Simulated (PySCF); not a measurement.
Gas-phase reaction: t-C₂H₂Cl₂ = 2 Cl + C₂H₂ (acetylene)

Method: PySCF energies plus ideal-gas RRHO corrections (1 bar). † marks an energy on the PBE0/def2-TZVP geometry and frequencies; other levels use their own. MP2 and CCSD(T) freeze the core. 6-31G* has spherical d functions here. Open shells (unrestricted): Cl (multiplicity 2, electronic degeneracy 6); the rest are closed-shell singlets. Spin-orbit splitting is ignored; it lowers the true energy and changes the entropy of Cl. B3LYP is the form with VWN-RPA correlation. MP2 isn't extrapolated to the basis-set limit; its ΔH°(298 K) is 438.0 kJ in def2-SVP and 481.9 kJ in def2-TZVPP. CCSD(T) isn't extrapolated to the basis-set limit; its ΔH°(298 K) is 421.5 kJ in def2-SVP and 453.0 kJ in def2-TZVPP. The harmonic model lacks anharmonicity and excited electronic states, which grow with temperature; levels with a mode under 35 cm⁻¹ are left out.

```
level                ΔE electronic, kJ  ΔH°(298 K), kJ  ΔS°(298 K), J/K  ΔG°(1400 K), kJ
-------------------  -----------------  --------------  ---------------  ---------------
B3LYP/6-31G*                       474             463              247              106
B3LYP/def2-TZVP†                   461             451              247               95
CCSD(T)/def2-TZVPP†                463             453              247               97
HF/6-31G*                          305             293              247              -63
M06-2X/def2-TZVP†                  493             482              247              127
MP2/def2-SVP†                      448             438              247               82
MP2/def2-TZVPP†                    492             482              247              126
PBE0/def2-QZVP†                    512             502              247              146
PBE0/def2-SVP†                     513             503              247              147
PBE0/def2-TZVP                     514             503              247              148
LDA/def2-TZVP†                     649             638              247              282
```
ΔH° is lowest at HF/6-31G* and highest at LDA/def2-TZVP†. No reference value is set beside these.
